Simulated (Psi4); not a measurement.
# C2H2NO (SMILES [N]=CC=O) at UB3LYP/aug-cc-pVDZ

Aim: the energy change on altering one bond length of C2H2NO at UB3LYP/aug-cc-pVDZ, from 2 runs. 

The calculation is run with Psi4 1.11.

3 further runs of the same task are left out: 1 that didn't finish, 2 set aside as unsound or not needed.

## (1) The structure to begin with

C2H2NO has 6 atoms, charge 0, and is taken as a doublet. SMILES: `[N]=CC=O`. The coordinates come from a GFN2-xTB relaxation.

Bond lengths: N1–C2 1.218 Å, C2–C3 1.521 Å, C3–O4 1.190 Å, C2–H5 1.096 Å, C3–H6 1.100 Å. Angles: N1–C2–C3 124.5°, C2–C3–O4 123.6°, N1–C2–H5 124.7°, C3–C2–H5 110.8°, C2–C3–H6 112.4°, O4–C3–H6 124.0°.

## (2) The energy at UB3LYP/aug-cc-pVDZ

Contents of input.inp:

```
memory 1600 mb

molecule molecule1 {
  0 2
  N     -1.294100     0.916140    -0.771850
  C     -0.224680     0.687070    -0.236310
  C      0.226200    -0.686780     0.236000
  O      1.269530    -0.889420     0.771120
  H      0.542970     1.441260    -0.026420
  H     -0.519920    -1.468270     0.027450
  symmetry c1
  no_reorient
  no_com
}

set reference uks
set puream true
set e_convergence 1e-09
set d_convergence 1e-08
set scf_type pk
set dft_radial_points 99
set dft_spherical_points 590
set maxiter 200

energy_value, wavefunction = energy('b3lyp/aug-cc-pVDZ', return_wfn=True)
oeprop(wavefunction, 'LOWDIN_CHARGES', 'DIPOLE', 'MULLIKEN_CHARGES', title='B3LYP')
```

On the command line:

```sh
$ psi4 -n 1 input.inp input.out
```

input.out:

```text
[...]
  Running in c1 symmetry.
[...]
  Nuclear repulsion =   96.183283469414661
[...]
  Multiplicity = 2
[...]
  Nalpha       = 15
  Nbeta        = 14
[...]
    Number of basis functions: 110
[...]
   @UKS iter   1:  -207.12881774652652   -4.92863e-01   5.63556e-03 DIIS/ADIIS
[...]
   @UKS iter  17:  -207.32952393834202   -9.37916e-13   7.99887e-09 DIIS
[...]
   @S^2 Observed:                7.601747111E-01
[...]
    Orbital Energies [Eh]
    ---------------------
    Alpha Occupied:
       1A    -19.199104     2A    -14.397754     3A    -10.323587
       4A    -10.259643     5A     -1.111781     6A     -0.966678
       7A     -0.707966     8A     -0.609326     9A     -0.510101
      10A     -0.494644    11A     -0.456080    12A     -0.419801
      13A     -0.380207    14A     -0.336867    15A     -0.276568
    Alpha Virtual:
      16A     -0.108068    17A     -0.001776    18A      0.002686
      19A      0.005888    20A      0.031326    21A      0.045314
      22A      0.060638    23A      0.076479    24A      0.084511
      25A      0.091082    26A      0.096403    27A      0.126994
[...]
  @UKS Final Energy:  -207.32952393834202
   => Energetics <=
    Nuclear Repulsion Energy =             96.1832834694146612
    One-Electron Energy =                -470.8683489320537205
    Two-Electron Energy =                 189.1868711272714734
    DFT Exchange-Correlation Energy =     -21.8313296029744528
    Empirical Dispersion Energy =           0.0000000000000000
    VV10 Nonlocal Energy =                  0.0000000000000000
    Total Energy =                       -207.3295239383420210
[...]
 Multipole Moments:
 ------------------------------------------------------------------------------------
     Multipole            Electronic (a.u.)      Nuclear  (a.u.)        Total (a.u.)
 ------------------------------------------------------------------------------------
 L = 1.  Multiply by 2.5417464519 to convert [e a0] to [Debye]
 Dipole X            :         -2.0950045            2.1348425            0.0398380
 Dipole Y            :          1.3662148           -1.3750592           -0.0088444
 Dipole Z            :         -1.4381147            1.4459806            0.0078659
 Magnitude           :                                                    0.0415592
[...]
  Mulliken Charges: (a.u.)
   Center  Symbol    Alpha    Beta     Spin     Total
       1     N     4.17688  3.24420  0.93268 -0.42109
       2     C     2.59416  2.79989 -0.20573  0.60596
       3     C     2.68472  2.56603  0.11869  0.74926
       4     O     4.20565  4.19846  0.00720 -0.40411
       5     H     0.68520  0.56560  0.11960 -0.25080
       6     H     0.65339  0.62583  0.02756 -0.27922
   Total alpha = 15.00000, Total beta = 14.00000, Total charge =  0.00000
  Lowdin Charges: (a.u.)
   Center  Symbol    Alpha    Beta     Spin     Total
[...]
```

Run time: 33 s. Hardware: 1 thread of Intel Xeon 6975P-C (Granite Rapids), shared host; peak memory 0.55 GiB.

## (3) The distorted shape: energy and forces at UB3LYP/aug-cc-pVDZ

Contents of job.inp:

```
memory 1600 MB

molecule mol {
  0 2
  N     -1.607081     0.976929    -0.932377
  C     -0.537661     0.747859    -0.396837
  C     -0.086781    -0.625991     0.075473
  O      1.269530    -0.889420     0.771120
  H      0.229989     1.502049    -0.186947
  H     -0.832901    -1.407481    -0.133077
  symmetry c1
}

set {
  reference            uks
  puream               true
  e_convergence        1e-09
  d_convergence        1e-08
  scf_type             pk
  dft_radial_points    99
  dft_spherical_points 590
  maxiter              200
}

E, wfn = gradient('b3lyp/aug-cc-pVDZ', return_wfn=True)
oeprop(wfn, 'WIBERG_LOWDIN_INDICES', 'MULLIKEN_CHARGES', 'MAYER_INDICES', title='B3LYP')
print_variables()
```

On the command line:

```sh
$ psi4 job.inp job.out -n 1
```

job.out, cut to the lines that bear on the results:

```text
[...]
  Running in c1 symmetry.
[...]
  Nuclear repulsion =   88.889607819431731
[...]
  Multiplicity = 2
[...]
  Nalpha       = 15
  Nbeta        = 14
[...]
    Number of basis functions: 110
[...]
   @UKS iter   1:  -207.05763061605262   -8.38496e-01   5.14510e-03 DIIS/ADIIS
[...]
   @UKS iter  22:  -207.23930073032011   -7.50333e-12   3.84860e-09 DIIS
[...]
   @S^2 Observed:                8.923559527E-01
[...]
  @UKS Final Energy:  -207.23930073032011
   => Energetics <=
    Nuclear Repulsion Energy =             88.8896078194317312
    One-Electron Energy =                -456.4323736313099289
    Two-Electron Energy =                 181.9621089641778156
    DFT Exchange-Correlation Energy =     -21.6586438826197032
    Empirical Dispersion Energy =           0.0000000000000000
    VV10 Nonlocal Energy =                  0.0000000000000000
    Total Energy =                       -207.2393007303201102
[...]
 Multipole Moments:
 ------------------------------------------------------------------------------------
     Multipole            Electronic (a.u.)      Nuclear  (a.u.)        Total (a.u.)
 ------------------------------------------------------------------------------------
 L = 1.  Multiply by 2.5417464519 to convert [e a0] to [Debye]
 Dipole X            :         -0.1664106           -0.2093574           -0.3757680
 Dipole Y            :          0.1249097            0.0476501            0.1725598
 Dipole Z            :         -0.0940239           -0.1293810           -0.2234050
 Magnitude           :                                                    0.4699875
[...]
  -Total Gradient:
     Atom            X                  Y                   Z
    ------   -----------------  -----------------  -----------------
       1        0.050067370703    -0.006406142125     0.024375196639
       2       -0.074935986918     0.028381486746    -0.040274148281
       3       -0.125222146957     0.013668098999    -0.062302245880
       4        0.162848991404    -0.034322550432     0.084095827111
       5       -0.001473590278    -0.010614339545     0.001315748066
       6       -0.011282537604     0.009295626388    -0.007207681552
[...]
  Mulliken Charges: (a.u.)
   Center  Symbol    Alpha    Beta     Spin     Total
       1     N     4.21612  3.17729  1.03883 -0.39341
       2     C     2.47738  2.74452 -0.26714  0.77811
       3     C     2.92692  2.47501  0.45191  0.59807
[...]
```

It took 54 s on 1 thread of Intel Xeon 6975P-C (Granite Rapids), shared host; peak memory 0.55 GiB.

## (4) What came out

Level: UB3LYP/aug-cc-pVDZ.

| quantity | value |
| --- | --- |
| first shape: total energy | -207.32952 Eh |
| first shape: dipole moment | 0.11 D |
| first shape: HOMO energy (highest over α and β) | -7.53 eV |
| first shape: LUMO energy (lowest over α and β) | -3.67 eV |
| first shape: ⟨S²⟩ | 0.760 |
| distorted shape: total energy | -207.23930 Eh |
| distorted shape: dipole moment | 1.19 D |
| distorted shape: HOMO energy (highest over α and β) | -8.07 eV |
| distorted shape: LUMO energy (lowest over α and β) | -4.39 eV |
| distorted shape: ⟨S²⟩ | 0.892 |
| distorted shape: largest force on an atom | 9.589 eV/Å |
| energy change with the C3–O4 bond stretched from 1.190 to 1.547 Å | 2.455 eV |

What this shows: With the C3–O4 bond stretched from 1.190 to 1.547 Å the energy rises by 2.46 eV (237 kJ/mol). The first shape isn't relaxed at this level, so the change isn't measured from a minimum. Mulliken charges (first shape) run from -0.42 on N1 to +0.75 on C3; in a basis this large or diffuse they mean little. ⟨S²⟩ (distorted shape) is 0.89 where a pure doublet has 0.75: the reference is spin-contaminated. Mulliken charges (distorted shape) run from -0.59 on O4 to +0.78 on C2; in a basis this large or diffuse they mean little.
